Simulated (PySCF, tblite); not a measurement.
# H₃F₄−, an ion with solvent molecules as drawn: NMR shifts, interaction energy, infrared bands, spin-spin couplings and core binding energies, part 3 of 4

tblite 0.8.0 and PySCF 2.14.0. Atoms count from 0, parts from 1.

## 6. Counterpoise and decomposition: PBE0-D3(BJ)/def2-TZVPD

Job settings and geometry (Å):

```
{"job": {"kind": "inter", "xc": "PBE0", "basis": "def2-TZVPD", "disp": "d3bj"}, "charge": -1, "multiplicity": 1, "parts": [{"atoms": "0-0", "charge": -1, "multiplicity": 1}, {"atoms": "1-2", "charge": 0, "multiplicity": 1}, {"atoms": "3-4", "charge": 0, "multiplicity": 1}, {"atoms": "5-6", "charge": 0, "multiplicity": 1}]}
F     -0.968293    -0.216046     0.630447
F      0.692822    -1.910919     1.036926
H     -0.293724    -0.904644     0.795758
F      2.589062    -1.420459     2.437433
H      1.818921    -1.619190     1.868329
F      0.463764    -4.088750     0.029712
H      0.556659    -3.205740     0.438120
```

Method: PBE0-D3(BJ)/def2-TZVPD interaction energy, counterpoise and uncorrected, gas phase.

Standard output:

```text
part 1, own basis, geometry of the cluster
coarse grid: 1088 points
cycle   1  E = -99.6480299908  dE = -8.108e-02  |g| = 8.599e-01  |ddm| = 3.156e-01
cycle   2  E = -97.8823061729  dE =  1.766e+00  |g| = 3.110e+00  |ddm| = 2.037e+00
cycle   3  E = -99.7922027745  dE = -1.910e+00  |g| = 7.027e-02  |ddm| = 1.718e+00
cycle   4  E = -99.7924511220  dE = -2.483e-04  |g| = 5.277e-02  |ddm| = 6.585e-02
cycle   5  E = -99.7928802840  dE = -4.292e-04  |g| = 8.706e-03  |ddm| = 1.832e-02
cycle   6  E = -99.7928921043  dE = -1.182e-05  |g| = 1.037e-03  |ddm| = 3.146e-03
cycle   7  E = -99.7928922756  dE = -1.713e-07  |g| = 4.564e-06  |ddm| = 4.256e-04
final grid: 11608 points
cycle   8  E = -99.7963210859  dE = -3.387e-06  |g| = 9.094e-04  |ddm| = 3.670e-03
cycle   9  E = -99.7963207951  dE =  2.908e-07  |g| = 1.611e-03  |ddm| = 9.527e-04
cycle  10  E = -99.7963211908  dE = -3.957e-07  |g| = 1.338e-04  |ddm| = 7.234e-04
cycle  11  E = -99.7963211937  dE = -2.821e-09  |g| = 9.473e-06  |ddm| = 6.123e-05
cycle  12  E = -99.7963211937  dE = -1.552e-11  |g| = 5.050e-07  |ddm| = 4.784e-06
converged SCF energy = -99.7963211937

part 2, own basis, geometry of the cluster
coarse grid: 1712 points
cycle   1  E = -100.1813774773  dE = -1.082e-01  |g| = 6.628e-01  |ddm| = 5.505e-01
cycle   2  E = -99.6504989828  dE =  5.309e-01  |g| = 1.821e+00  |ddm| = 1.038e+00
cycle   3  E = -100.2865992975  dE = -6.361e-01  |g| = 6.591e-02  |ddm| = 7.191e-01
cycle   4  E = -100.2869805395  dE = -3.812e-04  |g| = 3.773e-02  |ddm| = 2.419e-02
cycle   5  E = -100.2872557236  dE = -2.752e-04  |g| = 5.590e-03  |ddm| = 1.407e-02
cycle   6  E = -100.2872617432  dE = -6.020e-06  |g| = 7.172e-04  |ddm| = 2.169e-03
final grid: 16976 points
cycle   7  E = -100.2894594355  dE = -7.781e-06  |g| = 1.545e-03  |ddm| = 5.421e-03
cycle   8  E = -100.2894580891  dE =  1.346e-06  |g| = 3.214e-03  |ddm| = 1.823e-03
cycle   9  E = -100.2894598263  dE = -1.737e-06  |g| = 1.073e-04  |ddm| = 1.256e-03
cycle  10  E = -100.2894598278  dE = -1.524e-09  |g| = 2.247e-05  |ddm| = 3.699e-05
cycle  11  E = -100.2894598279  dE = -6.122e-11  |g| = 6.638e-06  |ddm| = 8.416e-06
converged SCF energy = -100.2894598279

part 3, own basis, geometry of the cluster
coarse grid: 1712 points
cycle   1  E = -100.3471369744  dE = -7.035e-02  |g| = 5.022e-01  |ddm| = 6.096e-01
cycle   2  E = -100.2964170218  dE =  5.072e-02  |g| = 7.966e-01  |ddm| = 5.377e-01
cycle   3  E = -100.3899368855  dE = -9.352e-02  |g| = 2.408e-02  |ddm| = 3.089e-01
cycle   4  E = -100.3900234459  dE = -8.656e-05  |g| = 5.137e-03  |ddm| = 1.052e-02
cycle   5  E = -100.3900265097  dE = -3.064e-06  |g| = 4.181e-04  |ddm| = 1.550e-03
final grid: 16976 points
cycle   6  E = -100.3916788112  dE = -2.413e-05  |g| = 2.065e-03  |ddm| = 8.738e-03
cycle   7  E = -100.3916782834  dE =  5.278e-07  |g| = 2.855e-03  |ddm| = 1.735e-03
cycle   8  E = -100.3916794093  dE = -1.126e-06  |g| = 1.062e-04  |ddm| = 1.066e-03
cycle   9  E = -100.3916794108  dE = -1.503e-09  |g| = 1.863e-05  |ddm| = 3.992e-05
cycle  10  E = -100.3916794108  dE = -4.806e-11  |g| = 3.000e-06  |ddm| = 8.528e-06
converged SCF energy = -100.3916794108

part 4, own basis, geometry of the cluster
coarse grid: 1712 points
cycle   1  E = -100.3471261688  dE = -6.998e-02  |g| = 5.021e-01  |ddm| = 6.097e-01
cycle   2  E = -100.2965494017  dE =  5.058e-02  |g| = 7.960e-01  |ddm| = 5.374e-01
cycle   3  E = -100.3898867267  dE = -9.334e-02  |g| = 2.408e-02  |ddm| = 3.087e-01
cycle   4  E = -100.3899732017  dE = -8.647e-05  |g| = 5.124e-03  |ddm| = 1.051e-02
cycle   5  E = -100.3899762485  dE = -3.047e-06  |g| = 4.171e-04  |ddm| = 1.546e-03
final grid: 16976 points
cycle   6  E = -100.3917502251  dE = -2.411e-05  |g| = 2.099e-03  |ddm| = 8.537e-03
cycle   7  E = -100.3917496768  dE =  5.483e-07  |g| = 2.904e-03  |ddm| = 1.766e-03
cycle   8  E = -100.3917508415  dE = -1.165e-06  |g| = 1.051e-04  |ddm| = 1.083e-03
cycle   9  E = -100.3917508430  dE = -1.489e-09  |g| = 1.832e-05  |ddm| = 4.003e-05
cycle  10  E = -100.3917508430  dE = -4.587e-11  |g| = 2.898e-06  |ddm| = 8.426e-06
converged SCF energy = -100.3917508430

part 1, own basis, relaxed alone: E = -99.7963211937 (as before)

part 2, own basis, relaxed alone
coarse grid: 1712 points
cycle   1  E = -100.3539292675  dE = -3.656e-02  |g| = 4.958e-01  |ddm| = 6.250e-01
cycle   2  E = -100.3142925217  dE =  3.964e-02  |g| = 7.435e-01  |ddm| = 5.128e-01
cycle   3  E = -100.3936801030  dE = -7.939e-02  |g| = 2.286e-02  |ddm| = 2.894e-01
cycle   4  E = -100.3937558366  dE = -7.573e-05  |g| = 4.215e-03  |ddm| = 9.797e-03
cycle   5  E = -100.3937578308  dE = -1.994e-06  |g| = 3.557e-04  |ddm| = 1.251e-03
final grid: 16976 points
cycle   6  E = -100.3948399469  dE = -1.849e-05  |g| = 3.918e-03  |ddm| = 7.284e-03
cycle   7  E = -100.3948381013  dE =  1.846e-06  |g| = 5.384e-03  |ddm| = 3.287e-03
cycle   8  E = -100.3948420230  dE = -3.922e-06  |g| = 1.013e-04  |ddm| = 1.972e-03
cycle   9  E = -100.3948420243  dE = -1.332e-09  |g| = 1.806e-05  |ddm| = 3.993e-05
cycle  10  E = -100.3948420244  dE = -4.937e-11  |g| = 3.036e-06  |ddm| = 1.035e-05
converged SCF energy = -100.3948420244

part 3, own basis, relaxed alone: E = -100.3948420244 (as before)

part 4, own basis, relaxed alone: E = -100.3948420244 (as before)

cluster
final grid: 62536 points
cycle   1  E = -401.1286131929  dE = -2.841e-01  |g| = 1.926e-01  |ddm| = 1.080e+00
cycle   2  E = -401.1320852415  dE = -3.472e-03  |g| = 1.949e-01  |ddm| = 2.490e-01
cycle   3  E = -401.1369605481  dE = -4.875e-03  |g| = 4.216e-02  |ddm| = 8.979e-02
cycle   4  E = -401.1372071766  dE = -2.466e-04  |g| = 7.917e-03  |ddm| = 2.002e-02
cycle   5  E = -401.1372158583  dE = -8.682e-06  |g| = 3.822e-03  |ddm| = 6.521e-03
cycle   6  E = -401.1372177968  dE = -1.938e-06  |g| = 5.825e-04  |ddm| = 1.673e-03
cycle   7  E = -401.1372178375  dE = -4.068e-08  |g| = 2.813e-04  |ddm| = 3.341e-04
cycle   8  E = -401.1372178481  dE = -1.064e-08  |g| = 5.502e-05  |ddm| = 1.246e-04
cycle   9  E = -401.1372178486  dE = -4.380e-10  |g| = 7.114e-06  |ddm| = 2.849e-05
converged SCF energy = -401.1372178486

part 1 in the basis of the cluster
final grid: 62536 points
cycle   1  E = -99.7963989763  dE = -7.557e-05  |g| = 1.091e-03  |ddm| = 2.209e-01
cycle   2  E = -99.7963992707  dE = -2.944e-07  |g| = 1.806e-03  |ddm| = 1.903e-02
cycle   3  E = -99.7963997788  dE = -5.081e-07  |g| = 1.982e-04  |ddm| = 2.020e-03
cycle   4  E = -99.7963997940  dE = -1.522e-08  |g| = 1.437e-05  |ddm| = 1.992e-03
cycle   5  E = -99.7963997941  dE = -1.004e-10  |g| = 2.355e-06  |ddm| = 1.312e-04
converged SCF energy = -99.7963997941

part 2 in the basis of the cluster
final grid: 62536 points
cycle   1  E = -100.2898173625  dE = -3.726e-04  |g| = 2.183e-03  |ddm| = 2.617e-01
cycle   2  E = -100.2898181104  dE = -7.478e-07  |g| = 1.245e-03  |ddm| = 1.113e-02
cycle   3  E = -100.2898179071  dE =  2.033e-07  |g| = 1.714e-03  |ddm| = 1.240e-03
cycle   4  E = -100.2898183976  dE = -4.906e-07  |g| = 8.538e-05  |ddm| = 6.447e-04
cycle   5  E = -100.2898183991  dE = -1.475e-09  |g| = 5.024e-06  |ddm| = 4.522e-05
cycle   6  E = -100.2898183991  dE = -5.528e-12  |g| = 1.764e-06  |ddm| = 5.310e-06
converged SCF energy = -100.2898183991

part 3 in the basis of the cluster
final grid: 62536 points
cycle   1  E = -100.3917618318  dE = -8.768e-05  |g| = 5.728e-04  |ddm| = 1.951e-01
cycle   2  E = -100.3917619569  dE = -1.251e-07  |g| = 1.031e-04  |ddm| = 7.860e-03
cycle   3  E = -100.3917619565  dE =  3.265e-10  |g| = 1.277e-04  |ddm| = 4.254e-04
cycle   4  E = -100.3917619588  dE = -2.275e-09  |g| = 1.364e-05  |ddm| = 5.303e-05
cycle   5  E = -100.3917619588  dE = -2.424e-11  |g| = 4.891e-07  |ddm| = 6.696e-06
converged SCF energy = -100.3917619588

part 4 in the basis of the cluster
final grid: 62536 points
cycle   1  E = -100.3918324463  dE = -8.677e-05  |g| = 5.704e-04  |ddm| = 1.941e-01
cycle   2  E = -100.3918325707  dE = -1.244e-07  |g| = 1.035e-04  |ddm| = 7.823e-03
cycle   3  E = -100.3918325704  dE =  3.410e-10  |g| = 1.284e-04  |ddm| = 4.237e-04
cycle   4  E = -100.3918325727  dE = -2.299e-09  |g| = 1.349e-05  |ddm| = 5.325e-05
cycle   5  E = -100.3918325727  dE = -2.396e-11  |g| = 4.862e-07  |ddm| = 6.625e-06
converged SCF energy = -100.3918325727

Interaction energy (kcal/mol)
  counterpoise     -168.520
  uncorrected      -168.912
  dispersion part    -0.720
  deformation        70.014
  binding           -98.506

Decomposition of the uncorrected value (kcal/mol)
  electrostatic    -132.011
  Pauli             147.512
  orbital          -183.693
  dispersion         -0.720

Charge of each part in the cluster: -0.677 -0.123 -0.101 -0.100
```

Wall time 15 s (1 thread of Intel Xeon Platinum 8488C, shared host); peak memory 0.6 GiB.

Counterpoise interaction energy: -168.5 kcal/mol.

At this geometry H2 has moved to F0 of another part (0.98 Å), so this energy is mostly that of cutting a chemical bond between strained fragments, not an intermolecular interaction.

## 7. Counterpoise and decomposition: MP2/def2-TZVPD

Job settings and geometry (Å):

```
{"job": {"kind": "inter", "xc": "MP2", "basis": "def2-TZVPD"}, "charge": -1, "multiplicity": 1, "parts": [{"atoms": "0-0", "charge": -1, "multiplicity": 1}, {"atoms": "1-2", "charge": 0, "multiplicity": 1}, {"atoms": "3-4", "charge": 0, "multiplicity": 1}, {"atoms": "5-6", "charge": 0, "multiplicity": 1}]}
F     -0.968293    -0.216046     0.630447
F      0.692822    -1.910919     1.036926
H     -0.293724    -0.904644     0.795758
F      2.589062    -1.420459     2.437433
H      1.818921    -1.619190     1.868329
F      0.463764    -4.088750     0.029712
H      0.556659    -3.205740     0.438120
```

With the program's defaults for keys left out, this is: MP2/def2-TZVPD interaction energy, counterpoise and uncorrected, gas phase.

Standard output:

```text
part 1, own basis, geometry of the cluster
final grid: 11608 points
cycle   1  E = -99.3592696078  dE = -3.000e-01  |g| = 7.108e-01  |ddm| = 3.059e-01
cycle   2  E = -99.3903756058  dE = -3.111e-02  |g| = 6.853e-01  |ddm| = 5.988e-01
cycle   3  E = -99.4557536270  dE = -6.538e-02  |g| = 2.437e-02  |ddm| = 2.430e-01
cycle   4  E = -99.4558111344  dE = -5.751e-05  |g| = 6.431e-03  |ddm| = 1.091e-02
cycle   5  E = -99.4558164541  dE = -5.320e-06  |g| = 3.885e-04  |ddm| = 2.877e-03
cycle   6  E = -99.4558165090  dE = -5.484e-08  |g| = 8.773e-05  |ddm| = 6.183e-04
cycle   7  E = -99.4558165112  dE = -2.184e-09  |g| = 5.920e-06  |ddm| = 1.392e-04
cycle   8  E = -99.4558165112  dE = -7.532e-12  |g| = 2.351e-07  |ddm| = 6.363e-06
converged SCF energy = -99.4558165112

part 2, own basis, geometry of the cluster
final grid: 16976 points
cycle   1  E = -99.8582606950  dE = -3.528e-01  |g| = 5.522e-01  |ddm| = 5.407e-01
cycle   2  E = -99.8897309204  dE = -3.147e-02  |g| = 5.623e-01  |ddm| = 4.524e-01
cycle   3  E = -99.9339309807  dE = -4.420e-02  |g| = 5.804e-02  |ddm| = 1.821e-01
cycle   4  E = -99.9354734954  dE = -1.543e-03  |g| = 2.255e-02  |ddm| = 4.367e-02
cycle   5  E = -99.9357945649  dE = -3.211e-04  |g| = 4.349e-03  |ddm| = 2.676e-02
cycle   6  E = -99.9358113535  dE = -1.679e-05  |g| = 9.523e-04  |ddm| = 7.111e-03
cycle   7  E = -99.9358119215  dE = -5.680e-07  |g| = 1.507e-04  |ddm| = 1.410e-03
cycle   8  E = -99.9358119270  dE = -5.555e-09  |g| = 1.259e-05  |ddm| = 1.165e-04
cycle   9  E = -99.9358119271  dE = -8.245e-11  |g| = 1.617e-06  |ddm| = 1.779e-05
converged SCF energy = -99.9358119271

part 3, own basis, geometry of the cluster
final grid: 16976 points
cycle   1  E = -100.0279402039  dE = -2.178e-01  |g| = 4.122e-01  |ddm| = 5.902e-01
cycle   2  E = -100.0502622605  dE = -2.232e-02  |g| = 2.570e-01  |ddm| = 2.663e-01
cycle   3  E = -100.0585824138  dE = -8.320e-03  |g| = 2.470e-02  |ddm| = 8.852e-02
cycle   4  E = -100.0587455271  dE = -1.631e-04  |g| = 7.795e-03  |ddm| = 1.392e-02
cycle   5  E = -100.0587733467  dE = -2.782e-05  |g| = 1.830e-03  |ddm| = 6.704e-03
cycle   6  E = -100.0587755541  dE = -2.207e-06  |g| = 2.766e-04  |ddm| = 2.476e-03
cycle   7  E = -100.0587756048  dE = -5.070e-08  |g| = 2.107e-05  |ddm| = 5.053e-04
cycle   8  E = -100.0587756050  dE = -1.984e-10  |g| = 2.544e-06  |ddm| = 2.670e-05
converged SCF energy = -100.0587756050

part 4, own basis, geometry of the cluster
final grid: 16976 points
cycle   1  E = -100.0280879030  dE = -2.172e-01  |g| = 4.120e-01  |ddm| = 5.904e-01
cycle   2  E = -100.0503902003  dE = -2.230e-02  |g| = 2.567e-01  |ddm| = 2.661e-01
cycle   3  E = -100.0586887276  dE = -8.299e-03  |g| = 2.469e-02  |ddm| = 8.843e-02
cycle   4  E = -100.0588511783  dE = -1.625e-04  |g| = 7.775e-03  |ddm| = 1.390e-02
cycle   5  E = -100.0588788211  dE = -2.764e-05  |g| = 1.825e-03  |ddm| = 6.682e-03
cycle   6  E = -100.0588810159  dE = -2.195e-06  |g| = 2.760e-04  |ddm| = 2.469e-03
cycle   7  E = -100.0588810663  dE = -5.047e-08  |g| = 2.104e-05  |ddm| = 5.043e-04
cycle   8  E = -100.0588810665  dE = -1.984e-10  |g| = 2.542e-06  |ddm| = 2.667e-05
converged SCF energy = -100.0588810665

part 1, own basis, relaxed alone: E = -99.4558165112 (as before)

part 2, own basis, relaxed alone
final grid: 16976 points
cycle   1  E = -100.0370464264  dE = -1.656e-01  |g| = 4.009e-01  |ddm| = 6.030e-01
cycle   2  E = -100.0578330543  dE = -2.079e-02  |g| = 2.338e-01  |ddm| = 2.534e-01
cycle   3  E = -100.0645971525  dE = -6.764e-03  |g| = 2.358e-02  |ddm| = 8.101e-02
cycle   4  E = -100.0647150628  dE = -1.179e-04  |g| = 6.219e-03  |ddm| = 1.255e-02
cycle   5  E = -100.0647309003  dE = -1.584e-05  |g| = 1.464e-03  |ddm| = 5.139e-03
cycle   6  E = -100.0647321838  dE = -1.284e-06  |g| = 2.296e-04  |ddm| = 1.856e-03
cycle   7  E = -100.0647322184  dE = -3.457e-08  |g| = 1.959e-05  |ddm| = 4.222e-04
cycle   8  E = -100.0647322186  dE = -1.853e-10  |g| = 2.363e-06  |ddm| = 2.496e-05
converged SCF energy = -100.0647322186

part 3, own basis, relaxed alone: E = -100.0647322186 (as before)

part 4, own basis, relaxed alone: E = -100.0647322186 (as before)

cluster
final grid: 6208 points
cycle   1  E = -399.7583893484  dE = -2.471e-01  |g| = 2.441e-01  |ddm| = 7.533e-01
cycle   2  E = -399.7858861423  dE = -2.750e-02  |g| = 1.007e-01  |ddm| = 3.013e-01
cycle   3  E = -399.7913113281  dE = -5.425e-03  |g| = 4.284e-02  |ddm| = 1.551e-01
cycle   4  E = -399.7918312239  dE = -5.199e-04  |g| = 1.209e-02  |ddm| = 3.647e-02
cycle   5  E = -399.7918855142  dE = -5.429e-05  |g| = 2.399e-03  |ddm| = 1.369e-02
cycle   6  E = -399.7918876723  dE = -2.158e-06  |g| = 9.155e-04  |ddm| = 3.699e-03
cycle   7  E = -399.7918878248  dE = -1.525e-07  |g| = 1.652e-04  |ddm| = 7.506e-04
cycle   8  E = -399.7918878341  dE = -9.288e-09  |g| = 2.556e-05  |ddm| = 2.686e-04
cycle   9  E = -399.7918878344  dE = -2.857e-10  |g| = 5.020e-06  |ddm| = 4.866e-05
converged SCF energy = -399.7918878344

part 1 in the basis of the cluster
final grid: 6208 points
cycle   1  E = -99.4558703773  dE = -5.057e-05  |g| = 1.578e-03  |ddm| = 1.448e-01
cycle   2  E = -99.4558723103  dE = -1.933e-06  |g| = 3.597e-04  |ddm| = 2.719e-02
cycle   3  E = -99.4558724515  dE = -1.412e-07  |g| = 7.743e-05  |ddm| = 7.565e-03
cycle   4  E = -99.4558724545  dE = -2.930e-09  |g| = 4.695e-05  |ddm| = 6.042e-04
cycle   5  E = -99.4558724550  dE = -5.547e-10  |g| = 4.875e-06  |ddm| = 2.250e-04
converged SCF energy = -99.4558724550

part 2 in the basis of the cluster
final grid: 6208 points
cycle   1  E = -99.9361492880  dE = -3.417e-04  |g| = 4.326e-03  |ddm| = 2.444e-01
cycle   2  E = -99.9361538358  dE = -4.548e-06  |g| = 6.209e-04  |ddm| = 3.045e-02
cycle   3  E = -99.9361539738  dE = -1.380e-07  |g| = 1.726e-04  |ddm| = 4.766e-03
cycle   4  E = -99.9361539811  dE = -7.311e-09  |g| = 9.692e-05  |ddm| = 2.299e-04
cycle   5  E = -99.9361539836  dE = -2.458e-09  |g| = 2.127e-05  |ddm| = 1.240e-04
cycle   6  E = -99.9361539839  dE = -3.725e-10  |g| = 3.569e-06  |ddm| = 3.851e-05
converged SCF energy = -99.9361539839

part 3 in the basis of the cluster
final grid: 6208 points
cycle   1  E = -100.0588607782  dE = -8.587e-05  |g| = 1.866e-03  |ddm| = 1.663e-01
cycle   2  E = -100.0588618717  dE = -1.094e-06  |g| = 2.620e-04  |ddm| = 2.014e-02
cycle   3  E = -100.0588618996  dE = -2.789e-08  |g| = 2.015e-05  |ddm| = 3.084e-03
cycle   4  E = -100.0588618998  dE = -1.575e-10  |g| = 3.567e-06  |ddm| = 1.135e-04
converged SCF energy = -100.0588618998

part 4 in the basis of the cluster
final grid: 6208 points
cycle   1  E = -100.0589653610  dE = -8.500e-05  |g| = 1.859e-03  |ddm| = 1.653e-01
cycle   2  E = -100.0589664489  dE = -1.088e-06  |g| = 2.615e-04  |ddm| = 2.004e-02
cycle   3  E = -100.0589664767  dE = -2.777e-08  |g| = 1.999e-05  |ddm| = 3.074e-03
cycle   4  E = -100.0589664769  dE = -1.553e-10  |g| = 3.474e-06  |ddm| = 1.119e-04
converged SCF energy = -100.0589664769

Interaction energy (kcal/mol)
  counterpoise     -158.942
  uncorrected      -162.162
  dispersion part     0.000
  deformation        67.646
  binding           -91.296

Decomposition of the uncorrected value (kcal/mol)
  electrostatic    -139.984
  Pauli             138.747
  orbital          -176.100
  dispersion          0.000
  correlation        15.175

Charge of each part in the cluster: -0.702 -0.131 -0.084 -0.083
```

Run time: 4.2 s. Hardware: 1 thread of Intel Xeon Platinum 8488C, shared host; peak memory 0.41 GiB.

In short: -158.9 kcal/mol with counterpoise, basis-set superposition error 3.22.

At this geometry H2 has moved to F0 of another part (0.98 Å), so this energy is mostly that of cutting a chemical bond between strained fragments, not an intermolecular interaction.

## 8. Harmonic vibrations: PBE0-D3(BJ)/def2-SVPD

Job settings and geometry (Å):

```
{"job": {"kind": "irdft", "xc": "PBE0", "basis": "def2-SVPD", "disp": "d3bj", "grid": 2}, "charge": -1, "multiplicity": 1, "parts": [{"atoms": "0-0", "charge": -1, "multiplicity": 1}, {"atoms": "1-2", "charge": 0, "multiplicity": 1}, {"atoms": "3-4", "charge": 0, "multiplicity": 1}, {"atoms": "5-6", "charge": 0, "multiplicity": 1}]}
F     -0.968293    -0.216046     0.630447
F      0.692822    -1.910919     1.036926
H     -0.293724    -0.904644     0.795758
F      2.589062    -1.420459     2.437433
H      1.818921    -1.619190     1.868329
F      0.463764    -4.088750     0.029712
H      0.556659    -3.205740     0.438120
```

Method: PBE0-D3(BJ)/def2-SVPD harmonic vibrations by differences of gradients, gas phase.

Standard output:

```text
coarse grid: 6208 points
cycle   1  E = -400.5098787284  dE = -3.477e-01  |g| = 8.951e-01  |ddm| = 1.860e+00
cycle   2  E = -400.3936366658  dE =  1.162e-01  |g| = 1.264e+00  |ddm| = 1.246e+00
cycle   3  E = -400.6430798184  dE = -2.494e-01  |g| = 3.649e-02  |ddm| = 6.859e-01
cycle   4  E = -400.6431728268  dE = -9.301e-05  |g| = 2.803e-02  |ddm| = 3.329e-02
cycle   5  E = -400.6432943158  dE = -1.215e-04  |g| = 4.002e-03  |ddm| = 1.568e-02
cycle   6  E = -400.6432969566  dE = -2.641e-06  |g| = 4.003e-04  |ddm| = 2.875e-03
final grid: 62536 points
cycle   7  E = -400.6808004789  dE = -4.187e-05  |g| = 3.423e-03  |ddm| = 4.307e-02
cycle   8  E = -400.6807984620  dE =  2.017e-06  |g| = 4.932e-03  |ddm| = 4.440e-03
cycle   9  E = -400.6808022663  dE = -3.804e-06  |g| = 3.636e-04  |ddm| = 2.620e-03
cycle  10  E = -400.6808022804  dE = -1.403e-08  |g| = 2.253e-04  |ddm| = 3.016e-04
cycle  11  E = -400.6808022882  dE = -7.861e-09  |g| = 8.441e-06  |ddm| = 1.221e-04
cycle  12  E = -400.6808022882  dE = -1.410e-11  |g| = 1.537e-06  |ddm| = 9.462e-06
converged SCF energy = -400.6808022882

mode    cm-1     km/mol
  1      55.8      0.58
  2      56.6      0.59
  3      59.4      1.37
  4     284.3      0.01
  5     385.0     84.41
  6     387.1     84.61
  7     946.0      0.03
  8    1005.6      0.49
  9    1007.5      0.03
 10    1043.3    299.83
 11    1082.3    141.41
 12    1084.5    141.81
 13    2885.0   3012.83
 14    2893.4   3004.40
 15    3197.3      0.63
```

It took 2.3 min on 1 thread of Intel Xeon Platinum 8488C, shared host; peak memory 0.55 GiB.

The strongest bands and the atoms that carry them:

```csv
cm⁻¹,km/mol,atoms
387,84.6,"F1 59 %, F0 20 %, F3 16 %"
1043,299.8,"H4 34 %, H2 33 %, H6 28 %"
1082,141.4,"H6 63 %, H2 21 %, H4 12 %"
1084,141.8,"H4 52 %, H2 44 %"
2885,3012.8,"H4 47 %, H2 47 %"
2893,3004.4,"H6 61 %, H2 17 %, H4 16 %"
```

Strongest bands of the parts alone (cm⁻¹, km/mol): part 2: 4139 (127); part 3: 4139 (127); part 4: 4139 (127).

On forming the cluster at 298.15 K and 1 atm (harmonic, kcal/mol): zero-point energy +5.66, all enthalpy terms beyond the electronic energy +2.67, −TΔS +24.32.

(Part 3 of 4 ends here.)
